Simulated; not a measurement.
Input for the program: R-PBE0/def2-TZVPPD on NH3 (SMILES N) with ghost functions, monomers drawn apart or pushed together. Files ending in .json are basis or fitting sets from the Basis Set Exchange.

Input:
```yaml
crystal:
  periodic: [false, false, false]
  atoms:
    - {symbol: N, position_ang: [-0.17450556, 0.03282820, 0.74719307]}
    - {symbol: H, position_ang: [-0.14679783, 0.95387266, 0.32494152]}
    - {symbol: H, position_ang: [0.65866395, -0.46350876, 0.45284551]}
    - {symbol: H, position_ang: [-0.97520889, -0.45671542, 0.36445364]}
basis:
  gaussian:
    orbitals: def2-TZVPPD.json
    ghost_atoms:
      - {symbol: C, position_ang: [0.62721964, -0.97315073, 5.01765407]}
      - {symbol: S, position_ang: [-0.50444179, 0.39638703, 4.60939093]}
      - {symbol: H, position_ang: [1.63075332, -0.78139924, 4.64173162]}
      - {symbol: H, position_ang: [0.66754520, -1.03649074, 6.10378719]}
      - {symbol: H, position_ang: [0.25862284, -1.91970618, 4.62615664]}
      - {symbol: H, position_ang: [-0.40071325, 0.28708856, 3.26513496]}
hamiltonian:
  xc: {name: PBE0}
scf: {lower_state_search: off}
```

It printed:

```
WARN dft: RAYON_NUM_THREADS=1 ignored (pool sized by the plan → 1); use --threads N
Functional definition: PBE0
these checks for a lower state are left out or cut short: stability, starts, cluster_reference, orbital_swaps, neighbouring_geometries, increment
integrals: 0.13 GiB planned
1035 factors; their error is unknown
mean field: 1.12 GiB planned
mean field evaluation 1: about -1532.5424 eV, gradient 5.4e1 eV
mean field evaluation 2: about -1526.1183 eV, gradient 7.3e1 eV
mean field evaluation 4: about -1537.9144 eV, gradient 3.6e-1 eV
mean field evaluation 8: about -1537.9159 eV, gradient 9.1e-4 eV
mean field -1537.91589818 eV, -56.5173668211 hartree, gradient 3.6e-6 eV, S^2 0.000000; 0 other end points of the search recorded, 0 dependent functions left out
reference -1537.91592751 eV, -56.5173678991 hartree; 5, 5 occupied and 239, 239 virtual orbitals, 1035 factors
Total energy: -1537.91592751 eV, -56.5173678991 hartree
Checks for a lower state left out: stability, starts, cluster_reference, orbital_swaps, neighbouring_geometries, increment
```

The run converged.

Cost: very roughly 1.3 core-seconds.
